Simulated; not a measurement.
Input:

Input:
```yaml
crystal:
  periodic: [false, false, false]
  atoms:
    - {symbol: C, position_ang: [0.76197714, 0.16421155, 0.12929809]}
    - {symbol: C, position_ang: [-0.50086338, -0.15732525, -0.14166660]}
    - {symbol: H, position_ang: [-1.56668253, -0.04131782, 0.07421100]}
basis:
  gaussian:
    orbitals: def2-TZVPD
hamiltonian:
  xc: {name: PBE}
total_charge: 1
output: {forces: true}
```

**Question.** Predict the final energy of this C₂H⁺ cation, run as a restricted closed-shell singlet at the fixed, bent geometry given.

**Answer.** -76.05449 Eh (PBE/def2-TZVPD). The basis has 83 functions. This is the closed-shell singlet's energy; the ground state of C₂H⁺ is a triplet, which this run did not compute.
